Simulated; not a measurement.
Geometry (Å), basis def2-TZVPD:
```xyz
6

O     -1.05297    -0.43953    -0.11431
C     -0.11857     0.41430    -0.04481
O      1.11882     0.20946     0.13919
H     -0.82585    -1.38654    -0.01792
H     -0.41633     1.45467    -0.15732
H      1.42685    -0.71338     0.24502
```

Output of a run of the program:

```
Functional definition: B2PLYP
integrals: 0.13 GiB planned
969 factors; integrals over basis functions are off by at most 1.3e-3 eV
mean field: 0.52 GiB planned
mean field evaluation 1: about -5156.9960 eV, gradient 7.3e1 eV
mean field evaluation 2: about -5156.9939 eV, gradient 7.3e1 eV
mean field evaluation 4: about -5164.7972 eV, gradient 5.6e0 eV
mean field evaluation 8: about -5164.8537 eV, gradient 1.2e-1 eV
mean field evaluation 16: about -5164.8537 eV, gradient 2.1e-6 eV
mean field -5164.85371168 eV, -189.8048730406 hartree, gradient 4.5e-6 eV, S^2 0.000000; 0 other end points of the search recorded, 0 dependent functions left out
3 core orbitals not correlated
reference -5164.85383460 eV, -189.8048775580 hartree; 9, 9 occupied and 132, 132 virtual orbitals, 969 factors
second order -20.07271779 eV of doubles, -0.00000000 eV of singles
Total energy: -5170.27346841 eV, -190.0040454268 hartree
```

Question: Write an input that produces this run.

Answer: Several could match; the one computed here: 
Input:
```yaml
crystal:
  periodic: [false, false, false]
  atoms:
    - {symbol: O, position_ang: [-1.05297413, -0.43952894, -0.11430900]}
    - {symbol: C, position_ang: [-0.11857439, 0.41430461, -0.04480592]}
    - {symbol: O, position_ang: [1.11882114, 0.20945632, 0.13919073]}
    - {symbol: H, position_ang: [-0.82585003, -1.38653763, -0.01792145]}
    - {symbol: H, position_ang: [-0.41632733, 1.45466772, -0.15731837]}
    - {symbol: H, position_ang: [1.42684761, -0.71337678, 0.24502150]}
basis:
  gaussian:
    orbitals: def2-TZVPD
hamiltonian:
  xc: {name: B2PLYP}
total_charge: 1
magnetization: {spin_polarized: false}
correlation: {electrons: outside_noble_gas}
```
